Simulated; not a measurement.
Basis-set extrapolation for C₄H₈S, SMILES `C=CSCC` (PBE0-D4/def2-TZVP geometry, frozen core). Multiplicity 1, RHF reference.

|  | def2-TZVPP | def2-QZVPP |
| --- | --- | --- |
| HF | -553.704601 | -553.723216 |
| MP2 correlation | -0.854691 | -0.913238 |
| CCSD(T) correlation | -0.949540 | not run |

Energies in hartree. Use E(X) = E(∞) + A·exp(−7.88·√X) for Hartree–Fock and E(X) = E(∞) + B·X^(−2.97) for correlation, with X = 3 and 4, and add CCSD(T) minus MP2 of the smaller set to the MP2 limit.

**Question.** What is the CCSD(T) energy at the basis-set limit?

**Answer.** HF limit: -553.723216 + (-0.018615) × 0.13774 = -553.72578. MP2 limit: -0.913238 + (-0.058547) × 0.74074 = -0.95661. Higher-order term: -0.949540 − (-0.854691) = -0.09485. Total: -554.77724 hartree, 3.35 eV below CCSD(T)/def2-TZVPP.

Wall times of runs on this molecule (13 atoms): PBE0-D4/def2-TZVPP single point, 3.7 s; CCSD(T)/def2-TZVPP single point, 3.1 min. They ran on 4 threads of AMD EPYC 7R13. The hosts were shared with other jobs. The program was a development build.
